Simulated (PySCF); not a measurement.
Mapped SMILES: `[F:1][CH:2]([F:3])[O:4][CH:5]=[S:6]` (H(Xn): hydrogen on atom n).

Geometry: GFN2-xTB; GIAO absolute shieldings from PySCF 2.14.0 with density-fitted response routines, gas phase, non-relativistic, averaged over equivalent atoms.

At PBE0/6-31G (62 basis functions, 8.8 s wall time on 1 thread of an Arm Neoverse N1, shared host):
```csv
atoms,σ (ppm)
F1/F3,291.9
C5,-3.4
C2,86.8
O4,33.3
S6,67.1
H(C5),22.68
H(C2),24.64
```

Q: What do these become at OPBE/pcSseg-1?

A: 
| atoms | σ at OPBE/pcSseg-1 | change |
| --- | --- | --- |
| F1/F3 | 275.3 | -16.6 |
| C5 | -7.0 | -3.6 |
| C2 | 70.0 | -16.8 |
| O4 | 15.8 | -17.5 |
| S6 | 45.2 | -21.9 |
| H(C5) | 22.29 | -0.39 |
| H(C2) | 23.33 | -1.31 |

The largest change is at S6 (thione sulfur). Cost: 119 basis functions, 17 s wall time on 1 thread of an Arm Neoverse N1, shared host.
